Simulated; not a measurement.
Input (CCSD(T)/cc-pwCVTZ): A basis named .json is the Basis Set Exchange file of that set.

Input:
```yaml
crystal:
  periodic: [false, false, false]
  atoms:
    - {symbol: C, position_ang: [-0.15695778, 0.14380206, -0.00182283]}
    - {symbol: O, position_ang: [0.16307591, 1.35350479, 0.03373055]}
    - {symbol: O, position_ang: [-1.29844570, -0.37101053, -0.03666319]}
    - {symbol: C, position_ang: [1.02325564, -0.88112702, 0.00259799]}
    - {symbol: H, position_ang: [1.99411815, -0.38119220, -0.01032534]}
    - {symbol: H, position_ang: [0.95217891, -1.51222557, 0.89410494]}
    - {symbol: H, position_ang: [0.93887411, -1.54258662, -0.86496950]}
basis:
  gaussian:
    orbitals: cc-pwCVTZ.json
total_charge: -1
magnetization: {spin_polarized: false}
correlation: {method: ccsd_t, electrons: outside_noble_gas}
```

End of the output:

```
WARN dft: RAYON_NUM_THREADS=4 ignored (pool sized by the plan → 4); use --threads N
Functional definition: HF
integrals: 0.99 GiB planned
1267 factors; integrals over basis functions are off by at most 1.1e-3 eV
mean field: 0.80 GiB planned
mean field evaluation 1: about -6182.7077 eV, gradient 3.8e1 eV
mean field evaluation 2: about -6182.7121 eV, gradient 3.8e1 eV
mean field evaluation 4: about -6185.6533 eV, gradient 3.7e0 eV
mean field evaluation 8: about -6185.6988 eV, gradient 2.9e-4 eV
mean field evaluation 16: about -6185.6922 eV, gradient 2.5e-1 eV
mean field -6185.69878729 eV, -227.3202376157 hartree, gradient 5.9e-6 eV, S^2 0.000000; 0 other end points of the search recorded, 0 dependent functions left out
4 core orbitals not correlated
reference -6185.69878729 eV, -227.3202376157 hartree; 12, 12 occupied and 198, 198 virtual orbitals, 1267 factors
second order -22.43528424 eV of doubles, -0.00000000 eV of singles
coupled cluster: 3.28 GiB planned
cycle   1  -21.90725412 eV  change    5.3e-1 eV  update   1.2e-1
cycle   2  -22.50399860 eV  change   -6.0e-1 eV  update   3.8e-2
cycle   3  -22.65068847 eV  change   -1.5e-1 eV  update   1.9e-2
cycle   4  -22.62792704 eV  change    2.3e-2 eV  update   5.0e-3
cycle   5  -22.62587335 eV  change    2.1e-3 eV  update   2.2e-3
cycle   6  -22.62694693 eV  change   -1.1e-3 eV  update   7.4e-4
cycle   7  -22.62650475 eV  change    4.4e-4 eV  update   2.3e-4
cycle   8  -22.62638994 eV  change    1.1e-4 eV  update   7.2e-5
cycle   9  -22.62641593 eV  change   -2.6e-5 eV  update   2.5e-5
cycle  10  -22.62643223 eV  change   -1.6e-5 eV  update   8.6e-6
perturbative correction -0.99775507 eV, -0.0366668226 hartree
Total energy: -6209.32297459 eV, -228.1884104860 hartree
```
